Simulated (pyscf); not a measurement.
HO–Sn(OH)(OH)–OH + H₂C=C(CH₃)–CH₃ -> H₃C–C(CH₃)(CH₃)–O–Sn(OH)(OH)–OH (addition across a multiple bond or ene-type step; singlet surface; H–O broken, C–O, C–H formed). PySCF, gas phase, ωB97X-D3(BJ)/def2-SVP geometries. Energies in eV from the separated reactants.

```json
[
 {"level": "r²SCAN/def2-TZVP", "barrier": "1.58", "reaction energy": "-0.78"},
 {"level": "B3LYP-D3(BJ)/def2-TZVP", "barrier": "1.69", "reaction energy": "-0.70"},
 {"level": "PBE0-D3(BJ)/def2-TZVP", "barrier": "1.66", "reaction energy": "-0.86"},
 {"level": "M06-2X/def2-TZVP", "barrier": "?", "reaction energy": "-0.83"},
 {"level": "ωB97M-D3(BJ)/def2-TZVP", "barrier": "1.81", "reaction energy": "-0.75"},
 {"level": "HF/def2-TZVP", "barrier": "?", "reaction energy": "?"}
]
```

Q: Complete the blanks.

A: 
- M06-2X/def2-TZVP, barrier: 1.91
- HF/def2-TZVP, barrier: 2.76
- HF/def2-TZVP, reaction energy: -0.37

The functionals in the table span 0.33 eV in this barrier, from r²SCAN to M06-2X. On the reactant side the descent ends in a bound adduct (not fully relaxed), 0.38 eV under the separated species and 2.15 eV under the saddle at ωB97X-D3(BJ)/def2-TZVP. One saddle was located; it need not be the lowest between these sides. Elements past Kr carry the def2 core potentials, without spin-orbit coupling.
